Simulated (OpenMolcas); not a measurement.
# ACPF/pc-0 (electric field -0.02 a.u., field axis y) run of NO+ (nitrosonium)

Aim: the energy change on altering one bond length of NO+ (nitrosonium) at ACPF/pc-0 (electric field -0.02 a.u., field axis y), from 2 runs. 

Program for the calculation: OpenMolcas 26.06.

### Step 1. The system as given

NO+: 2 atoms, total charge +1, spin state singlet. SMILES: `N#[O+]`. The bond length is the measured one.

Bond lengths: N1–O2 1.063 Å.

### Step 2. The energy at ACPF/pc-0 (electric field -0.02 a.u., field axis y)

Input file test.input:

```
* NO ACPF
>>> EXPORT MOLCAS_PRINT=2
&GATEWAY
Coord
2
angstrom
N        0.000000       0.000000       0.000000
O        0.000000       0.000000       1.063220
Basis
pc-0
Group
NoSym
&SEWARD
&FFPT
Dipole
Y 0.02
&SCF
Charge
1
PrOrbitals
1 2
&MOTRA
Frozen
2
&GUGA
Electrons
10
Spin
1
Inactive
5
Active
0
CIAll
1
&CPF
ACPF
```

Started as:

```
$ export MOLCAS_MEM=1860
$ pymolcas test.input > test.log
```

Standard output:

```text
--- Start Module: gateway ---
[...]
--- Stop Module: gateway /rc=_RC_ALL_IS_WELL_ ---
[...]
      Basis functions           18
[...]
       Convergence after  14 Iterations
[...]
::    Total SCF energy                               -128.3724088464
[...]
      Total spin, S                                     0.0000000000
[...]
      *** WARNING: Default frozen orbitals is overwritten by user input.
      *** Default values:   2
[...]
--- Start Module: guga ---
[...]
--- Stop Module: guga /rc=_RC_ALL_IS_WELL_ ---
--- Start Module: cpf ---
[...]
      Active orbitals                            0       0
[...]
      Spin quantum number                      0.0
[...]
     FINAL ACPF ENERGY        -128.59338019
     FINAL CORRELATION ENERGY   -0.22097134  REFERENCE ENERGY    -128.37240885
[...]
      Title:  ACPF natural orbitals
[...]
      Total electronic charge=   14.000000
      Total            charge=    1.000000
[...]
      Dipole Moment (debye):
      Origin of the operator (angstrom)=    0.0000    0.0000    0.5669
                   X=  3.4452E-15               Y= -1.6006E-01               Z= -5.3013E-01           Total=  5.5377E-01
      Quadrupole Moment (debye*angstrom):
[...]
--- Stop Module: cpf /rc=_RC_ALL_IS_WELL_ ---
[...]
```

Run time: 1.9 s. Hardware: 1 thread of Arm Neoverse V1, shared host; peak memory 0.37 GiB.

### Step 3. The distorted shape, same level

Input file test.inp:

```
&GATEWAY
COORD
2
angstrom
N       -0.044229      -0.071654      -0.050838
O       -0.074965       0.015966       1.074818
BASIS = pc-0
GROUP = NoSym
&SEWARD
&FFPT
DIPOLE
Y 0.02
&SCF
CHARGE = 1
PRORBITALS = 1 2
&MOTRA
FROZEN = 2
&GUGA
ELECTRONS = 10
SPIN = 1
INACTIVE = 5
ACTIVE = 0
CIALL = 1
&CPF
ACPF
```

Started as:

```
$ export MOLCAS_MEM=1860
$ pymolcas test.inp > test.log
```

Standard output:

```text
--- Start Module: gateway ---
[...]
--- Stop Module: gateway /rc=_RC_ALL_IS_WELL_ ---
[...]
      Basis functions           18
[...]
       Convergence after  14 Iterations
[...]
::    Total SCF energy                               -128.3711786861
[...]
      Total spin, S                                     0.0000000000
[...]
      *** WARNING: Default frozen orbitals is overwritten by user input.
      *** Default values:   2
[...]
--- Start Module: guga ---
[...]
--- Stop Module: guga /rc=_RC_ALL_IS_WELL_ ---
--- Start Module: cpf ---
[...]
      Active orbitals                            0       0
[...]
      Spin quantum number                      0.0
[...]
     FINAL ACPF ENERGY        -128.60912092
     FINAL CORRELATION ENERGY   -0.23794223  REFERENCE ENERGY    -128.37117869
[...]
      Title:  ACPF natural orbitals
[...]
      Total electronic charge=   14.000000
      Total            charge=    1.000000
[...]
      Dipole Moment (debye):
      Origin of the operator (angstrom)=   -0.0606   -0.0249    0.5494
                   X=  1.5347E-02               Y= -2.0906E-01               Z= -5.6205E-01           Total=  5.9987E-01
      Quadrupole Moment (debye*angstrom):
[...]
--- Stop Module: cpf /rc=_RC_ALL_IS_WELL_ ---
[...]
```

Run time: 1.9 s. Hardware: 1 thread of Arm Neoverse V1, shared host; peak memory 0.37 GiB.

### Step 4. Results

At ACPF/pc-0 (electric field -0.02 a.u., field axis y), 2 core orbitals frozen:

```
                                                         quantity          value
                                        first shape: total energy  -128.59338 Eh
               first shape: HOMO–LUMO gap (Hartree–Fock orbitals)       22.21 eV
         first shape: correlation energy (2 core orbitals frozen)     -221.0 mEh
                                    distorted shape: total energy  -128.60912 Eh
           distorted shape: HOMO–LUMO gap (Hartree–Fock orbitals)       20.84 eV
     distorted shape: correlation energy (2 core orbitals frozen)     -237.9 mEh
energy change with the N1–O2 bond stretched from 1.063 to 1.129 Å      -0.428 eV
```

In words: With the N1–O2 bond stretched from 1.063 to 1.129 Å the energy falls by 0.43 eV (9.9 kcal/mol). The first shape isn't relaxed at this level, so the change isn't measured from a minimum.
